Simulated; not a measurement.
Input file:

```yaml
crystal:
  periodic: [false, false, false]
  atoms:
    - {symbol: B, position_ang: [0.000000, 0.000000, 0.157621]}
    - {symbol: C, position_ang: [0.000000, 0.000000, -1.492379]}
    - {symbol: H, position_ang: [0.000000, 0.000000, 1.334757]}
basis:
  gaussian: {orbitals: 6-31G}
magnetization: {spin_polarized: true, initial_magnetization: 0}
hamiltonian: {xc: {name: B2PLYP}}
correlation: {electrons: outside_noble_gas}
```

```sh
$ dft run in.yaml --threads 1 --pin off --events-out ev --progress --plain --max-ram 2393MiB
```

Output:

```
285 factors; integrals over basis functions are off by at most 2.4e-4 eV
mean field evaluation 1: about -1716.8184 eV, gradient 9.5e0 eV
mean field evaluation 2: about -1716.8173 eV, gradient 9.5e0 eV
mean field evaluation 4: about -1717.5413 eV, gradient 6.8e-1 eV
mean field evaluation 8: about -1717.5528 eV, gradient 1.3e-2 eV
mean field evaluation 16: about -1717.6386 eV, gradient 5.5e-1 eV
mean field evaluation 32: about -1718.3314 eV, gradient 2.7e-6 eV
mean field evaluation 64: about -1717.5577 eV, gradient 5.8e-4 eV
mean field evaluation 96: about -1717.5528 eV, gradient 1.5e-6 eV
mean field -1718.33135163 eV, -63.1475124456 hartree, gradient 2.5e-6 eV, S^2 1.000000; 14 other end points of the search recorded, 0 dependent functions left out
2 core orbitals not correlated: weight in the atoms' cores, before any rotation towards them, 1.000 or more for the frozen orbitals, at most 0.000 for the correlated occupied ones
reference -1718.33146315 eV, -63.1475165440 hartree; 4, 4 occupied and 14, 14 virtual orbitals, 285 factors
second order -3.98268468 eV of doubles, -0.00000000 eV of singles
Total energy: -1719.40678802 eV, -63.1870340039 hartree
```

Ran on 1 thread of Arm Neoverse V1, shared host: 2.1 s wall, 0.08 GiB peak host memory.
